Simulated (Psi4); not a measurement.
CHCl3, charge -1, doublet, at the geometry of the source list (a state made from the parent by changing its charge; the spin is typed, not shown lowest) (a gas-phase anion, which may not be bound at this level); Psi4 1.11 with MP2/STO-3G.

Input for Psi4:
```
memory 2 GB

molecule {
-1 2
  Cl   -0.80000000    1.48110000   -0.43510000
  C     0.00290000    0.00110000    0.11580000
  Cl   -0.90250000   -1.42970000   -0.40560000
  Cl    1.66890000   -0.06370000   -0.48340000
  H     0.03060000    0.01120000    1.20840000
}

set basis sto-3g
set reference uhf

energy('mp2')
print_variables()
```

The log (banner, timings and long lists left out):

```
    SCF Algorithm Type (re)set to DF.

   => Loading Basis Set <=

    Name: STO-3G
    Role: ORBITAL
    Keyword: BASIS

         ---------------------------------------------------------
                                   SCF
               by Justin Turney, Rob Parrish, Andy Simmonett
                          and Daniel G. A. Smith
                              UHF Reference
         ---------------------------------------------------------

  ==> Geometry <==

    Molecular point group: c1
    Full point group: C1

    Geometry (in Angstrom), charge = -1, multiplicity = 2:

       Center              X                  Y                   Z               Mass
    ------------   -----------------  -----------------  -----------------  -----------------
         CL          -0.790592207879     1.484540031971    -0.064536198311    34.968852682000
         C            0.012307792121     0.004540031971     0.486363801689    12.000000000000
         CL          -0.893092207879    -1.426259968029    -0.035036198311    34.968852682000
         CL           1.678307792121    -0.060259968029    -0.112836198311    34.968852682000
         H            0.040007792121     0.014640031971     1.578963801689     1.007825032230

  Running in c1 symmetry.

  Rotational constants: A =      0.10931  B =      0.10931  C =      0.05682 [cm^-1]
  Rotational constants: A =   3276.98262  B =   3276.93798  C =   1703.44269 [MHz]
  Nuclear repulsion =  263.271923331264873

  Charge       = -1
  Multiplicity = 2
  Electrons    = 59
  Nalpha       = 30
  Nbeta        = 29

  ==> Algorithm <==

  SCF Algorithm Type is DF.
  DIIS enabled.
  MOM disabled.
  Fractional occupation disabled.
  Guess Type is SAD.
  Energy threshold   = 1.00e-08
  Density threshold  = 1.00e-08
  Integral threshold = 1.00e-12

  ==> Primary Basis <==

  Basis Set: STO-3G
    Blend: STO-3G
    Number of shells: 19
    Number of basis functions: 33
    Number of Cartesian functions: 33
    Spherical Harmonics?: true
    Max angular momentum: 1

   => Loading Basis Set <=

    Name: (STO-3G AUX)
    Role: JKFIT
    Keyword: DF_BASIS_SCF

  ==> Integral Setup <==

  SCF_SUBTYPE=INCORE selected. In-core MEM_DF algorithm will be used.
  Using in-core AOs.

  ==> MemDFJK: Density-Fitted J/K Matrices <==

    J tasked:                   Yes
    K tasked:                   Yes
    wK tasked:                   No
    Algorithm:                 Core
    Schwarz Cutoff:           1E-12
    Mask sparsity (%):      14.3251
    Fitting Condition:        1E-10

   => Auxiliary Basis Set <=

  Basis Set: (STO-3G AUX)
    Blend: DEF2-UNIVERSAL-JKFIT
    Number of shells: 145
    Number of basis functions: 477
    Number of Cartesian functions: 574
    Spherical Harmonics?: true
    Max angular momentum: 4

  Minimum eigenvalue in the overlap matrix is 2.7342307414E-01.
  Reciprocal condition number of the overlap matrix is 1.3359043491E-01.
    Using symmetric orthogonalization.

  ==> Pre-Iterations <==

  SCF Guess: Superposition of Atomic Densities via on-the-fly atomic UHF (no occupation information).

   -------------------------
    Irrep   Nso     Nmo
   -------------------------
     A         33      33
   -------------------------
    Total      33      33
   -------------------------

  ==> Iterations <==

                           Total Energy        Delta E     RMS |[F,P]|

   @DF-UHF iter SAD: -1400.46330589390845   -1.40046e+03   0.00000e+00
   @DF-UHF iter   1: -1401.42899033546610   -9.65684e-01   7.18468e-03 ADIIS/DIIS
   @DF-UHF iter   2: -1401.47500665450934   -4.60163e-02   2.32295e-03 ADIIS/DIIS
   @DF-UHF iter   3: -1401.47930072310351   -4.29407e-03   4.20921e-04 ADIIS/DIIS
   @DF-UHF iter   4: -1401.47966454098105   -3.63818e-04   1.48107e-04 ADIIS/DIIS
   @DF-UHF iter   5: -1401.47972582484272   -6.12839e-05   4.94989e-05 DIIS
   @DF-UHF iter   6: -1401.47973306231142   -7.23747e-06   1.21401e-05 DIIS
[...]
    ---------------------

    Alpha Occupied:

[...]
    Alpha Virtual:

[...]
    Beta Occupied:

[...]
    Beta Virtual:

[...]
      33A      0.877878

    Final Occupation by Irrep:
              A
    DOCC [    29 ]
    SOCC [     1 ]
    NA   [    30 ]
    NB   [    29 ]

  @DF-UHF Final Energy: -1401.47973353216798

   => Energetics <=

    Nuclear Repulsion Energy =            263.2719233312648726
    One-Electron Energy =               -2482.3147278166106844
    Two-Electron Energy =                 817.5630709531776574
    Total Energy =                      -1401.4797335321679839

  UHF NO Occupations:
  HONO-2 :   28  A 1.9990998
  HONO-1 :   29  A 1.9990987
  HONO-0 :   30  A 1.0000000
  LUNO+0 :   31  A 0.0009013
  LUNO+1 :   32  A 0.0009002
  LUNO+2 :   33  A 0.0008980

Computation Completed

Properties will be evaluated at   0.000000,   0.000000,   0.000000 [a0]

Properties computed using the SCF density matrix

 Multipole Moments:

 ------------------------------------------------------------------------------------
     Multipole            Electronic (a.u.)      Nuclear  (a.u.)        Total (a.u.)
 ------------------------------------------------------------------------------------

 L = 1.  Multiply by 2.5417464519 to convert [e a0] to [Debye]
 Dipole X            :         -0.0236926            0.0424280            0.0187354
 Dipole Y            :         -0.0079037            0.0155371            0.0076334
 Dipole Z            :         -0.9206485            1.6746762            0.7540278
 Magnitude           :                                                    0.7542991

 ------------------------------------------------------------------------------------

  //>>>>>>>>>>>>>>>>>>>>>>>>>>>>>>>>>>>//
  //               DFMP2               //
  //<<<<<<<<<<<<<<<<<<<<<<<<<<<<<<<<<<<//

   => Loading Basis Set <=

    Name: (STO-3G AUX)
    Role: RIFIT
    Keyword: DF_BASIS_MP2

	 --------------------------------------------------------
	                          DF-MP2
	      2nd-Order Density-Fitted Moller-Plesset Theory

	        Rob Parrish, Justin Turney, Andy Simmonett,
	           Ed Hohenstein, and C. David Sherrill
	 --------------------------------------------------------

	 --------------------------------------------------------
	                 NBF =    33, NAUX =   248
	 --------------------------------------------------------
	   CLASS    FOCC     OCC    AOCC    AVIR     VIR    FVIR
	   ALPHA       0      30      30       3       3       0
	    BETA       0      29      29       4       4       0
	 --------------------------------------------------------

	-----------------------------------------------------------
	 ==================> DF-MP2 Energies <====================
	-----------------------------------------------------------
	 Reference Energy          =   -1401.4797335321679839 [Eh]
	 Singles Energy            =      -0.0000000000000000 [Eh]
	 Same-Spin Energy          =      -0.0080319035501133 [Eh]
	 Opposite-Spin Energy      =      -0.0502968301905263 [Eh]
	 Correlation Energy        =      -0.0583287337406395 [Eh]
	 Total Energy              =   -1401.5380622659085930 [Eh]
	-----------------------------------------------------------
	 ================> DF-SCS-MP2 Energies <==================
	-----------------------------------------------------------
	 SCS Same-Spin Scale       =       0.3333333333333333 [-]
	 SCS Opposite-Spin Scale   =       1.2000000000000000 [-]
	 SCS Same-Spin Energy      =      -0.0026773011833711 [Eh]
	 SCS Opposite-Spin Energy  =      -0.0603561962286315 [Eh]
	 SCS Correlation Energy    =      -0.0630334974120026 [Eh]
	 SCS Total Energy          =   -1401.5427670295800908 [Eh]
	-----------------------------------------------------------

  Variable Map:
  ----------------------------------------------------------------------------
[...]
  Array Variable Map:
  ----------------------------------------------------------------------------
[...]
[...]
```
